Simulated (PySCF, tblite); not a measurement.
# C4H8: protonation, NMR shifts

What do calculations give for the protonation, NMR shifts of C4H8 (`C=CCC`)?

Programs: tblite 0.8.0 and PySCF 2.14.0, with routines of our own; each step states its level. All values are computed. Atoms count from 0.

## 1. The starting structure

12 atoms, charge 0, multiplicity 1; geometry from: start built from the parent or by distance geometry.

## 2. Geometry optimisation with GFN2-xTB

What the job is given:

```
{"job": {"kind": "relax", "xc": "GFN2-xTB", "basis": "xTB"}, "charge": 0, "multiplicity": 1}
C      1.909700     0.291800     0.565300
C      0.656600     0.697300     0.178000
C     -0.241200    -0.142700    -0.642000
C     -1.542800    -0.458200     0.079800
H      2.295700    -0.669100     0.288400
H      2.509600     0.939200     1.171800
H      0.308300     1.671900     0.506000
H     -0.491400     0.438900    -1.547000
H      0.235400    -1.070700    -0.969100
H     -1.340200    -1.061000     1.007300
H     -2.212300    -1.066200    -0.545800
H     -2.084900     0.427500     0.399500
```

Command:

```
$ OMP_NUM_THREADS=1 python redox_run.py task.json out
```

The driver reads the jobs from task.json and runs them one after another.

Log:

```text
step      E/eV     max force
  0    -342.89621    3.286
  1    -342.95945    2.908
  2    -343.01728    0.347
  3    -343.02103    0.184
  4    -343.02453    0.139
  5    -343.02521    0.084
  6    -343.02581    0.077
  7    -343.02613    0.067
  8    -343.02645    0.046
  9    -343.02662    0.032
 10    -343.02676    0.031
 11    -343.02691    0.045
 12    -343.02706    0.044
 13    -343.02721    0.038
 14    -343.02737    0.046
 15    -343.02751    0.042
 16    -343.02762    0.032
 17    -343.02767    0.021
 18    -343.02771    0.020
 19    -343.02775    0.022
 20    -343.02779    0.026
 21    -343.02782    0.016
 22    -343.02784    0.012
 23    -343.02785    0.013
 24    -343.02787    0.020
 25    -343.02789    0.016
 26    -343.02790    0.007
```

Step by step:

```tsv
step	energy from step 0 (eV)	largest force (eV/Å)
0	0.0000	3.2857
1	-0.0632	2.9079
2	-0.1211	0.3467
3	-0.1248	0.1843
4	-0.1283	0.1385
5	-0.1290	0.0835
6	-0.1296	0.0767
7	-0.1299	0.0673
8	-0.1302	0.0463
9	-0.1304	0.0319
10	-0.1306	0.0310
11	-0.1307	0.0448
12	-0.1309	0.0437
13	-0.1310	0.0376
14	-0.1312	0.0462
15	-0.1313	0.0415
16	-0.1314	0.0318
17	-0.1315	0.0210
18	-0.1315	0.0202
19	-0.1315	0.0216
20	-0.1316	0.0258
21	-0.1316	0.0157
22	-0.1316	0.0121
23	-0.1316	0.0135
24	-0.1317	0.0205
25	-0.1317	0.0158
26	-0.1317	0.0067
```

Distances of close pairs at the start and the end, largest changes first:

```tsv
bond	before (Å)	after (Å)	change (Å)
C0–C1	1.373	1.319	-0.054
C3–H9	1.125	1.088	-0.037
C1–C2	1.478	1.495	+0.018
C3–H10	1.100	1.088	-0.012
C2–H7	1.104	1.094	-0.010
C2–C3	1.521	1.529	+0.007
C0–H4	1.072	1.078	+0.006
C0–H5	1.071	1.077	+0.006
```

The final coordinates are the input of the step that follows.

## 3. Infrared spectrum with GFN2-xTB

What the job is given:

```
{"job": {"kind": "ir", "xc": "GFN2-xTB", "basis": "xTB"}, "charge": 0, "multiplicity": 1}
C      1.876900     0.301398     0.567712
C      0.671329     0.680903     0.189679
C     -0.250055    -0.138916    -0.656123
C     -1.540047    -0.467091     0.095492
H      2.290104    -0.648741     0.269685
H      2.505989     0.919606     1.185491
H      0.277696     1.639079     0.505251
H     -0.498332     0.422430    -1.561721
H      0.247693    -1.063544    -0.954344
H     -1.316582    -1.040987     0.992214
H     -2.209185    -1.051164    -0.532206
H     -2.053114     0.445656     0.390946
```

Log:

```text
mode    cm-1     km/mol
  1      81.7      0.09
  2     215.0      0.02
  3     313.5      0.60
  4     429.2      0.28
  5     639.6      1.43
  6     825.3      8.22
  7     893.9      9.55
  8     901.1      7.26
  9     980.5      6.23
 10    1023.5     13.47
 11    1069.1      0.74
 12    1086.9      2.91
 13    1181.4      0.63
 14    1244.0      0.64
 15    1281.8      2.46
 16    1325.3      0.03
 17    1409.8      0.67
 18    1419.3      1.79
 19    1480.3      0.32
 20    1501.4      2.46
 21    1505.7      2.24
 22    1723.0     12.72
 23    2950.3     40.32
 24    2985.7     26.72
 25    3031.2     36.99
 26    3032.9     49.24
 27    3038.0     26.54
 28    3050.5     59.04
 29    3096.1     27.80
 30    3121.9     62.24
ZPE 280.151  H(298)-E 296.700  G(298)-E 207.964 kJ/mol  S 297.62 J/(mol K)
```

The strongest bands and the atoms that carry them (share of the mass-weighted mode):

```tsv
cm⁻¹	km/mol	atoms
2950	40.3	H7 91 %
2986	26.7	H8 90 %
3031	37.0	H11 67 %, H10 17 %
3033	49.2	H10 51 %, H9 36 %
3038	26.5	H9 53 %, H10 26 %, H11 19 %
3050	59.0	H6 88 %
3096	27.8	H4 69 %, H5 26 %
3122	62.2	H5 66 %, H4 23 %
```

## 4. Geometry optimisation at PBE0-D3(BJ)/def2-SVP

The job, as its differences from that of step 3:

```diff
@@ -1,2 +1,2 @@
-{"job": {"kind": "ir", "xc": "GFN2-xTB", "basis": "xTB"}, "charge": 0, "multiplicity": 1}
+{"job": {"xc": "PBE0", "basis": "def2-SVP", "d3": "d3bj", "grid": 1, "kind": "geom"}, "charge": 0, "multiplicity": 1}
 C      1.876900     0.301398     0.567712
```

Log:

```text
step   0  E = -156.91095532  max force = 0.011977
step   1  E = -156.91251112  max force = 0.002715
step   2  E = -156.91253004  max force = 0.000146
step   3  E = -156.91253002  max force = 0.000088
optimisation converged
```

It took 9.8 s on 1 thread of Arm Neoverse V1, shared host; peak memory 0.39 GiB.

Along the way:

```tsv
step	energy from step 0 (eV)	largest force component (eV/Å)
0	0.0000	0.6159
1	-0.0423	0.1396
2	-0.0429	0.0075
3	-0.0428	0.0045
```

Distances of close pairs at the start and the end, largest changes first:

```tsv
bond	before (Å)	after (Å)	change (Å)
C0–H4	1.078	1.095	+0.017
C0–H5	1.077	1.093	+0.016
C1–H6	1.083	1.099	+0.016
C0–C1	1.319	1.334	+0.014
C3–H11	1.088	1.102	+0.014
C3–H9	1.088	1.101	+0.013
C3–H10	1.088	1.101	+0.013
C2–H7	1.094	1.105	+0.011
```

The final coordinates are the input of the step that follows.

```tsv
at the end point	value
point group (found at 0.08 Å tolerance)	C1
rotational constants (GHz, main isotopes)	22.713, 4.143, 4.050
dipole moment (D)	0.39
```

## 5. Harmonic vibrations (C₄H₈): PBE0-D3(BJ)/def2-SVP

What the job is given:

```
{"job": {"xc": "PBE0", "basis": "def2-SVP", "d3": "d3bj", "grid": 2, "kind": "hessian"}, "charge": 0, "multiplicity": 1}
C      1.908208     0.306255     0.569846
C      0.681643     0.673670     0.197004
C     -0.254575    -0.143018    -0.637406
C     -1.561070    -0.467267     0.081165
H      2.331198    -0.657360     0.266179
H      2.537376     0.952073     1.188056
H      0.298315     1.647858     0.530477
H     -0.483872     0.412614    -1.565016
H      0.247847    -1.073200    -0.950490
H     -1.374619    -1.060239     0.989758
H     -2.241774    -1.041086    -0.565887
H     -2.087655     0.450614     0.387944
```

Log:

```text
coarse grid: 9304 points
cycle   1  E = -156.8589742810  dE =  1.338e-01  |g| = 3.146e-01  |ddm| = 3.238e+00
cycle   2  E = -156.8596875739  dE = -7.133e-04  |g| = 3.214e-01  |ddm| = 6.812e-01
cycle   3  E = -156.8882827806  dE = -2.860e-02  |g| = 1.768e-02  |ddm| = 3.369e-01
cycle   4  E = -156.8883093306  dE = -2.655e-05  |g| = 1.406e-02  |ddm| = 3.018e-02
cycle   5  E = -156.8883560310  dE = -4.670e-05  |g| = 4.551e-03  |ddm| = 1.612e-02
cycle   6  E = -156.8883613306  dE = -5.300e-06  |g| = 1.052e-03  |ddm| = 4.773e-03
final grid: 87808 points
cycle   7  E = -156.9125489669  dE = -1.746e-05  |g| = 6.591e-03  |ddm| = 2.063e-02
cycle   8  E = -156.9125472076  dE =  1.759e-06  |g| = 7.147e-03  |ddm| = 1.320e-02
cycle   9  E = -156.9125609457  dE = -1.374e-05  |g| = 3.308e-04  |ddm| = 6.864e-03
cycle  10  E = -156.9125609706  dE = -2.484e-08  |g| = 1.311e-04  |ddm| = 4.349e-04
cycle  11  E = -156.9125609745  dE = -3.964e-09  |g| = 4.996e-05  |ddm| = 1.517e-04
cycle  12  E = -156.9125609752  dE = -6.257e-10  |g| = 1.192e-05  |ddm| = 5.466e-05
cycle  13  E = -156.9125609752  dE = -3.729e-11  |g| = 1.176e-06  |ddm| = 1.473e-05
converged SCF energy = -156.9125609752

mode    cm-1
  1     105.9
  2     237.8
  3     315.6
  4     433.4
  5     657.7
  6     792.6
  7     872.8
  8     942.8
  9     976.7
 10    1031.5
 11    1054.2
 12    1094.3
 13    1192.2
 14    1276.6
 15    1300.7
 16    1336.1
 17    1393.1
 18    1429.2
 19    1454.0
 20    1467.8
 21    1479.4
 22    1745.6
 23    3043.5
 24    3053.4
 25    3102.4
 26    3145.6
 27    3148.7
 28    3154.3
 29    3159.6
 30    3257.5
ZPE 285.041  H(298)-E 301.350  G(298)-E 213.087 kJ/mol  S 296.03 J/(mol K)
```

It took 1.8 min on 1 thread of Arm Neoverse V1, shared host; peak memory 1.4 GiB.

Zero-point energy 285.04 kJ/mol (xTB gave 280.15).

## 6. Single point (C₄H₈): M06-2X/def2-TZVP

Geometry: PBE0-D3(BJ)/def2-SVP.

The job, as its differences from that of step 5:

```diff
@@ -1,2 +1,2 @@
-{"job": {"xc": "PBE0", "basis": "def2-SVP", "d3": "d3bj", "grid": 2, "kind": "hessian"}, "charge": 0, "multiplicity": 1}
+{"job": {"kind": "sp", "xc": "M06-2X", "basis": "def2-TZVP", "grid": 3}, "charge": 0, "multiplicity": 1}
 C      1.908208     0.306255     0.569846
```

Log:

```text
coarse grid: 40496 points
cycle   1  E = -157.1676261679  dE =  3.377e-01  |g| = 2.781e-01  |ddm| = 2.254e+00
cycle   2  E = -157.1793016939  dE = -1.168e-02  |g| = 1.892e-01  |ddm| = 3.434e-01
cycle   3  E = -157.1884606844  dE = -9.159e-03  |g| = 3.022e-02  |ddm| = 1.606e-01
cycle   4  E = -157.1887005689  dE = -2.399e-04  |g| = 4.663e-03  |ddm| = 2.873e-02
cycle   5  E = -157.1887053777  dE = -4.809e-06  |g| = 1.837e-03  |ddm| = 4.804e-03
final grid: 134936 points
cycle   6  E = -157.1898219430  dE = -7.439e-06  |g| = 1.642e-03  |ddm| = 1.251e-02
cycle   7  E = -157.1898220424  dE = -9.936e-08  |g| = 1.588e-03  |ddm| = 2.225e-03
cycle   8  E = -157.1898226440  dE = -6.016e-07  |g| = 2.103e-04  |ddm| = 1.058e-03
cycle   9  E = -157.1898226522  dE = -8.260e-09  |g| = 1.160e-04  |ddm| = 2.109e-04
cycle  10  E = -157.1898226558  dE = -3.594e-09  |g| = 1.559e-05  |ddm| = 8.984e-05
converged SCF energy = -157.1898226558
```

Run time: 13 s. Hardware: 1 thread of Arm Neoverse V1, shared host; peak memory 0.58 GiB.

## 7. Geometry optimisation with GFN2-xTB

This step treats C₄H₉+, `C[CH+]CC`.

What the job is given:

```
{"job": {"kind": "relax", "xc": "GFN2-xTB", "basis": "xTB"}, "charge": 1, "multiplicity": 1}
C      1.924500     0.300100     0.564600
C      0.670900     0.682300     0.174000
C     -0.237100    -0.150600    -0.634200
C     -1.563600    -0.452600     0.060600
H      2.328000    -0.661200     0.277500
H      2.526400     0.950300     1.179300
H      0.298700     1.653700     0.519500
H     -0.472400     0.421600    -1.560000
H      0.256900    -1.080000    -0.951700
H     -1.384000    -1.062900     0.995100
H     -2.248700    -1.045100    -0.572800
H     -2.096100     0.443900     0.387800
H      2.217800     0.659600    -0.360900
```

Log:

```text
step      E/eV     max force
  0    -343.43917    3.811
  1    -343.72180    1.822
  2    -343.88690    1.661
  3    -344.05084    0.900
  4    -344.10758    0.805
  5    -344.15445    0.493
  6    -344.17566    0.528
  7    -344.19199    0.523
  8    -344.20889    0.461
  9    -344.22673    0.371
 10    -344.24436    0.494
 11    -344.25968    0.469
 12    -344.26904    0.266
 13    -344.27280    0.107
 14    -344.27442    0.080
 15    -344.27526    0.085
 16    -344.27598    0.079
 17    -344.27672    0.079
 18    -344.27730    0.078
 19    -344.27772    0.068
 20    -344.27811    0.053
 21    -344.27851    0.054
 22    -344.27890    0.068
 23    -344.27932    0.065
 24    -344.27985    0.071
 25    -344.28054    0.091
 26    -344.28137    0.076
 27    -344.28226    0.083
 28    -344.28321    0.079
 29    -344.28431    0.104
 30    -344.28562    0.123
 31    -344.28713    0.118
 32    -344.28892    0.125
 33    -344.29115    0.155
 34    -344.29416    0.189
 35    -344.29852    0.206
 36    -344.30477    0.216
 37    -344.31201    0.214
 38    -344.31612    0.289
 39    -344.28622    0.798
 40    -344.32289    0.199
 41    -344.32566    0.171
 42    -344.33348    0.211
 43    -344.33741    0.168
 44    -344.34380    0.130
 45    -344.34772    0.146
 46    -344.34975    0.136
 47    -344.35151    0.140
 48    -344.35432    0.155
 49    -344.35577    0.112
 50    -344.35671    0.079
 51    -344.35748    0.084
 52    -344.35854    0.067
 53    -344.35939    0.068
 54    -344.35991    0.067
 55    -344.36031    0.059
 56    -344.36080    0.056
 57    -344.36124    0.048
 58    -344.36165    0.051
 59    -344.36202    0.060
 60    -344.36258    0.082
 61    -344.36339    0.100
 62    -344.36434    0.101
 63    -344.36510    0.070
 64    -344.36558    0.060
 65    -344.36595    0.058
 66    -344.36642    0.075
 67    -344.36689    0.079
 68    -344.36724    0.045
 69    -344.36753    0.048
 70    -344.36787    0.055
 71    -344.36834    0.077
 72    -344.36885    0.077
 73    -344.36926    0.050
 74    -344.36956    0.050
 75    -344.36984    0.055
 76    -344.37019    0.068
 77    -344.37060    0.075
 78    -344.37099    0.063
 79    -344.37131    0.052
 80    -344.37161    0.046
 81    -344.37195    0.065
 82    -344.37236    0.073
 83    -344.37277    0.057
 84    -344.37307    0.053
 85    -344.37323    0.026
 86    -344.37330    0.020
 87    -344.37335    0.017
 88    -344.37339    0.016
 89    -344.37341    0.013
 90    -344.37342    0.004
```

The steps of the relaxation: (not every step is listed)

```tsv
step	energy from step 0 (eV)	largest force (eV/Å)
0	0.0000	3.8114
1	-0.2826	1.8223
2	-0.4477	1.6614
3	-0.6117	0.8999
4	-0.6684	0.8048
5	-0.7153	0.4932
6	-0.7365	0.5280
7	-0.7528	0.5225
8	-0.7697	0.4612
15	-0.8361	0.0845
22	-0.8397	0.0676
29	-0.8451	0.1042
36	-0.8656	0.2155
43	-0.8982	0.1684
50	-0.9175	0.0791
57	-0.9221	0.0476
64	-0.9264	0.0604
71	-0.9292	0.0766
78	-0.9318	0.0627
85	-0.9341	0.0258
86	-0.9341	0.0195
87	-0.9342	0.0169
88	-0.9342	0.0163
89	-0.9342	0.0132
90	-0.9343	0.0045
```

Close pairs (by a distance rule), those that changed most:

```tsv
bond	before (Å)	after (Å)	change (Å)
C0–C1	1.368	1.431	+0.063
C0–H12	1.035	1.096	+0.061
C1–C2	1.474	1.427	-0.046
C3–H9	1.130	1.088	-0.043
C0–H5	1.078	1.102	+0.023
C3–H10	1.105	1.086	-0.020
C1–H6	1.096	1.089	-0.007
C2–C3	1.528	1.521	-0.007
```

The next job starts from the end point, and lists it.

## 8. Infrared spectrum with GFN2-xTB

What the job is given:

```
{"job": {"kind": "ir", "xc": "GFN2-xTB", "basis": "xTB"}, "charge": 1, "multiplicity": 1}
C      2.079442     0.475293     0.183341
C      0.651758     0.565187     0.204935
C     -0.243449    -0.363914    -0.405610
C     -1.691454    -0.369295     0.058709
H      2.473807    -0.345635    -0.411687
H      2.417890     0.364387     1.225895
H      0.214860     1.414640     0.727521
H     -0.232589    -0.000987    -1.457828
H      0.182888    -1.371511    -0.494181
H     -1.762617    -0.832319     1.040522
H     -2.306455    -0.945576    -0.625668
H     -2.099401     0.635823     0.125245
H      2.536550     1.433022    -0.092548
```

Log:

```text
mode    cm-1     km/mol
  1      98.5      9.16
  2     160.9      5.80
  3     208.8     34.05
  4     269.8      3.03
  5     434.3     27.79
  6     536.1     38.52
  7     746.9     25.75
  8     824.4     19.46
  9     906.8      8.00
 10     961.8     61.11
 11     989.7     35.39
 12    1082.6     46.70
 13    1091.2     14.52
 14    1190.0    176.88
 15    1205.3     70.88
 16    1231.2      0.20
 17    1249.9    205.03
 18    1272.5    142.27
 19    1332.7     36.90
 20    1382.6     50.25
 21    1412.3     24.65
 22    1458.0     13.07
 23    1468.2     26.56
 24    1479.8    107.14
 25    2739.2     53.10
 26    2869.3     61.85
 27    2926.0     17.75
 28    2950.1     60.65
 29    3001.1      4.83
 30    3049.0      1.92
 31    3053.1      2.31
 32    3062.4      3.08
 33    3078.9      0.05
ZPE 297.411  H(298)-E 316.028  G(298)-E 223.316 kJ/mol  S 310.96 J/(mol K)
```

Which atoms move in the most intense modes:

```tsv
cm⁻¹	km/mol	atoms
962	61.1	C1 29 %, H6 23 %, H7 17 %
1190	176.9	H8 35 %, C1 20 %, C2 16 %, H6 11 %
1205	70.9	C1 27 %, C0 24 %, H4 21 %, H6 16 %
1250	205.0	H8 46 %, H7 22 %, H6 12 %
1272	142.3	H12 36 %, H5 28 %, H8 13 %
1480	107.1	C1 29 %, C0 14 %, H4 12 %, C2 11 %
2869	61.9	H5 81 %, H12 12 %
2950	60.6	H12 81 %, H5 13 %
```

(Continued in part 2 of 3.)
